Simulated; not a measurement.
**Nudged elastic band run: BClH$_{4}$S**

Input file:

```yaml
crystal:
  periodic: [false, false, false]
  atoms:
    - { symbol: B, position_ang: [0.034307, -0.039741, 0.108518] }
    - { symbol: Cl, position_ang: [-0.607728, 0.605129, 1.700976] }
    - { symbol: H, position_ang: [1.222138, 0.125859, -0.086429] }
    - { symbol: H, position_ang: [-0.722834, 0.045398, -0.837914] }
    - { symbol: S, position_ang: [0.070546, -2.205804, 0.247148] }
    - { symbol: H, position_ang: [-1.173548, -2.427653, 0.768786] }
    - { symbol: H, position_ang: [0.65932, -2.352088, 1.472316] }
basis:
  gaussian: { orbitals: def2-SVP }
hamiltonian:
  xc: blyp
neb:
  order_check: false
  images: 7
  f_tol: 0.5
  max_iterations: 60
  final_atoms:
    - { symbol: B, position_ang: [0.16275062, -0.57710348, -0.53948117] }
    - { symbol: Cl, position_ang: [-0.17334843, 0.16426572, 3.06199591] }
    - { symbol: H, position_ang: [1.23452824, -0.02522477, -0.59241604] }
    - { symbol: H, position_ang: [-0.87632007, -0.0467859, -0.84272579] }
    - { symbol: S, position_ang: [0.21235774, -2.28865542, 0.00550237] }
    - { symbol: H, position_ang: [-1.12251139, -2.57799487, -0.05238768] }
    - { symbol: H, position_ang: [0.0447443, -0.89740129, 2.33291341] }
  initial_path:
    images:
      - { positions_ang: [[0.034307, -0.039741, 0.108518], [-0.607728, 0.605129, 1.700976], [1.222138, 0.125859, -0.086429], [-0.722834, 0.045398, -0.837914], [0.070546, -2.205804, 0.247148], [-1.173548, -2.427653, 0.768786], [0.65932, -2.352088, 1.472316]] }
      - { positions_ang: [[0.05102095, -0.03704001, 0.07491533], [-0.46344913, 0.46900886, 1.82032086], [1.20707054, 0.06072066, -0.20350564], [-0.76427216, 0.04119399, -0.79942366], [0.04832929, -2.17341641, 0.37100446], [-1.07693893, -2.53525223, 0.5446042], [0.48044045, -2.07411486, 1.56548544]] }
      - { positions_ang: [[0.06773489, -0.03433902, 0.04131267], [-0.31917026, 0.33288871, 1.93966572], [1.19200307, -0.00441768, -0.32058227], [-0.80571032, 0.03698998, -0.76093331], [0.02611257, -2.14102881, 0.49486091], [-0.98032986, -2.64285146, 0.32042241], [0.3015609, -1.79614172, 1.65865488]] }
      - { positions_ang: [[0.08444884, -0.03163803, 0.00771], [-0.17489139, 0.19676857, 2.05901058], [1.17693561, -0.06955602, -0.43765891], [-0.84714847, 0.03278596, -0.72244297], [0.00389586, -2.10864122, 0.61871737], [-0.88372079, -2.75045068, 0.09624061], [0.12268135, -1.51816858, 1.75182432]] }
      - { positions_ang: [[0.10116279, -0.02893704, -0.02589267], [-0.03061252, 0.06064842, 2.17835544], [1.16186814, -0.13469436, -0.55473554], [-0.88858663, 0.02858195, -0.68395262], [-0.01832085, -2.07625363, 0.74257383], [-0.78711172, -2.85804991, -0.12794119], [-0.0561982, -1.24019544, 1.84499375]] }
      - { positions_ang: [[0.11655974, -0.16597865, -0.15428979], [-0.0662965, 0.08655275, 2.39926556], [1.18003317, -0.10732696, -0.56415567], [-0.88551999, 0.00973999, -0.72364591], [0.0393488, -2.12935407, 0.55830596], [-0.87096164, -2.78803615, -0.10905281], [-0.03096257, -1.1544969, 1.96697367]] }
      - { positions_ang: [[0.1319567, -0.30302026, -0.28268692], [-0.10198048, 0.11245707, 2.62017567], [1.19819819, -0.07995957, -0.57357579], [-0.88245335, -0.00910197, -0.76333921], [0.09701845, -2.18245452, 0.3740381], [-0.95481156, -2.71802239, -0.09016443], [-0.00572695, -1.06879836, 2.08895358]] }
      - { positions_ang: [[0.14735366, -0.44006187, -0.41108405], [-0.13766445, 0.1383614, 2.84108579], [1.21636321, -0.05259217, -0.58299592], [-0.87938671, -0.02794393, -0.8030325], [0.15468809, -2.23555497, 0.18977023], [-1.03866148, -2.64800863, -0.07127606], [0.01950867, -0.98309982, 2.2109335]] }
      - { positions_ang: [[0.16275062, -0.57710348, -0.53948117], [-0.17334843, 0.16426572, 3.06199591], [1.23452824, -0.02522477, -0.59241604], [-0.87632007, -0.0467859, -0.84272579], [0.21235774, -2.28865542, 0.00550237], [-1.12251139, -2.57799487, -0.05238768], [0.0447443, -0.89740129, 2.33291341]] }
```

Command:

```bash
$ dft run input.yaml --threads 2 --pin off --max-ram 3072MiB --backend cpu --events-out ev --progress --plain --runs-dir out
```

Output, in part (warnings, iteration lines, the closing report on the highest movable image, with atoms numbered from 0):

```
NEB end point (image 0): max|allowed force component| = 8.208e-3 eV/Å (the criterion of neb.relax_end_points is 1.000e-1)
NEB end point (image 8): max|allowed force component| = 1.748e-2 eV/Å (the criterion of neb.relax_end_points is 1.000e-1)
NEB iter   1: max|band force component| = 9.995e0 eV/Å  barrier→ = 3.3067 eV  barrier← = 3.1349 eV  Δτ_max = 0.1971 Å  (219 SCF iters)
NEB iter   2: max|band force component| = 4.618e0 eV/Å  barrier→ = 1.4846 eV  barrier← = 1.3128 eV  Δτ_max = 0.2000 Å  (211 SCF iters)
NEB iter   3: max|band force component| = 1.962e0 eV/Å  barrier→ = 0.9202 eV  barrier← = 0.7484 eV  Δτ_max = 0.1956 Å  (203 SCF iters)
NEB iter   4: max|band force component| = 1.006e0 eV/Å  barrier→ = 0.6944 eV  barrier← = 0.5226 eV  Δτ_max = 0.1639 Å  (195 SCF iters)
NEB iter   5: max|band force component| = 4.563e-1 eV/Å  barrier→ = 0.6182 eV  barrier← = 0.4464 eV  CI = image 5  Δτ_max = 0.0000 Å  (367 SCF iters)
Total energy: -24090.61116467 eV, -885.3136310988 hartree
Atom 0 at     0.152770    -0.441332    -0.127638 Å, force     0.002588    -0.085246    -0.299198 eV/Å
Atom 1 at    -0.144404     0.188886     2.136288 Å, force    -0.086168    -0.192882     0.310766 eV/Å
Atom 2 at     1.216214     0.090704    -0.330365 Å, force     0.002828    -0.077345     0.045489 eV/Å
Atom 3 at    -0.882087    -0.018423    -0.577516 Å, force     0.015319    -0.035008    -0.023044 eV/Å
Atom 4 at     0.264319    -2.291883     0.264829 Å, force     0.024772    -0.116913    -0.280877 eV/Å
Atom 5 at    -1.061714    -2.593036     0.151862 Å, force    -0.015451    -0.010606    -0.018884 eV/Å
Atom 6 at    -0.062896    -1.183817     1.855942 Å, force     0.056110     0.517999     0.265748 eV/Å
Dipole moment:    -0.179018    -0.205021     0.069570 e Å
```

The run converged. The threshold of 0.5 eV/Å is loose, so the images may lie well off the minimum-energy path. The order of the stationary point at the top wasn't checked. The orbitals stay closed-shell, which can raise the energy where a bond breaks towards radicals; this wasn't checked here.

Final band (atoms are numbered from 1 in the order of the input):

| image | path coordinate (Å) | energy (eV) | B1–Cl2 (Å) | S5–H7 (Å) | Cl2–H7 (Å) |
| --- | --- | --- | --- | --- | --- |
| 0 | 0.00 | 0.00 | 1.83 | 1.37 | 3.23 |
| 1 | 0.45 | 0.02 | 1.84 | 1.37 | 2.99 |
| 2 | 0.90 | 0.08 | 1.85 | 1.37 | 2.73 |
| 3 | 1.35 | 0.23 | 1.89 | 1.40 | 2.28 |
| 4 | 1.80 | 0.61 | 2.02 | 1.58 | 1.74 |
| 5 | 2.25 | 0.62 | 2.37 | 1.97 | 1.40 |
| 6 | 2.70 | 0.31 | 2.83 | 2.32 | 1.33 |
| 7 | 3.14 | 0.19 | 3.27 | 2.57 | 1.31 |
| 8 | 3.59 | 0.17 | 3.69 | 2.72 | 1.31 |

Run time: 37 s on 2 threads of Arm Neoverse V1 (shared host), peak memory 0.14 GiB.
